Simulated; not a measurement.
Below is the output of a Python script on the program through its Python package that makes a geometry optimisation of C4H5ClO, SMILES COC1C=C1Cl. Write a script that gives it. Settings: B3LYP, def2-SVP basis, multiplicity 1.

| atom | x (Å) | y (Å) | z (Å) |
| --- | --- | --- | --- |
| C | -0.7796 | -0.2222 | 1.6241 |
| O | -0.9244 | 0.3239 | 0.3202 |
| C | 0.3315 | 0.4175 | -0.3909 |
| C | 0.8057 | -0.6407 | -1.2723 |
| C | 0.4003 | 0.4570 | -1.8153 |
| Cl | 0.1152 | 1.3809 | -3.1015 |
| H | -0.3731 | -1.2365 | 1.5692 |
| H | -1.7658 | -0.2632 | 2.0939 |
| H | -0.1266 | 0.4125 | 2.2305 |
| H | 1.1154 | 0.9906 | 0.0954 |
| H | 1.2012 | -1.6198 | -1.3532 |

```console
$ python opt_c4h5clo.py
reference energy    -18787.881036 eV
total energy        -18787.881036 eV
occupied orbitals outside the frozen core (up, down): [27, 27]  frozen: 0  virtual: [86, 86]
pair        before    after (A)
C0-O1        1.4210   1.4066
C0-H6        1.0941   1.1083
C0-H7        1.0932   1.0996
C0-H8        1.0941   1.1086
O1-C2        1.4463   1.3944
C2-C3        1.4565   1.5198
C2-C4        1.4266   1.4680
C2-H9        1.0860   1.1063
C3-C4        1.2900   1.3037
C3-H10       1.0591   1.0868
C4-Cl5       1.6091   1.7039
```

One script that gives this output:

Script `opt_c4h5clo.py`:
```python
import itertools

import dft as az
from ase import Atoms
from ase.data import atomic_numbers, covalent_radii
import numpy as np

atoms = Atoms(["C", "O", "C", "C", "C", "Cl", "H", "H", "H", "H", "H"], positions=[
    (-0.7796, -0.2222, 1.6241),
    (-0.9244, 0.3239, 0.3202),
    (0.3315, 0.4175, -0.3909),
    (0.8057, -0.6407, -1.2723),
    (0.4003, 0.457, -1.8153),
    (0.1152, 1.3809, -3.1015),
    (-0.3731, -1.2365, 1.5692),
    (-1.7658, -0.2632, 2.0939),
    (-0.1266, 0.4125, 2.2305),
    (1.1154, 0.9906, 0.0954),
    (1.2012, -1.6198, -1.3532),
])
geometry = az.Crystal.molecule_from_ase(atoms)

calc = (
    geometry.calculation()
    .basis(gaussian="def2-SVP")
    .functional("b3lyp")
)
symbols = [site.symbol for site in geometry.cartesian_sites]
start = np.array([site.position_ang for site in geometry.cartesian_sites], dtype=float)
data = calc.relax(force_tolerance=0.005).run().report
end = np.array(data["positions_ang"])

print("reference energy %16.6f eV" % data["reference_energy_ev"])
print("total energy     %16.6f eV" % data["free_energy_ev"])
print("occupied orbitals outside the frozen core (up, down):", data["n_occupied"], " frozen:", data["n_frozen"], " virtual:", data["n_virtual"])

radius = [covalent_radii[atomic_numbers[s]] for s in symbols]
span = lambda where, i, j: np.linalg.norm(where[i] - where[j])
bonded = [(i, j) for i, j in itertools.combinations(range(len(symbols)), 2) if min(span(start, i, j), span(end, i, j)) < 1.2 * (radius[i] + radius[j])]
print("pair        before    after (A)")
for i, j in bonded:
    print(f"{symbols[i]}{i}-{symbols[j]}{j}".ljust(10), f"{span(start, i, j):8.4f} {span(end, i, j):8.4f}")
```

These settings explore the input space; basis and method may be short of convergence. The end point is the stationary point reached from this start; no frequency run checks that it is a minimum, and the basis set is modest. b3lyp holds the VWN-RPA fit, as in Gaussian; the form of ORCA and Turbomole is b3lyp5. Hardware and time: 69 s on 1 thread of Arm Neoverse V2, on a shared host, peak memory 0.34 GiB.

(Lines on the test bed's own set-up are left out of the output.)
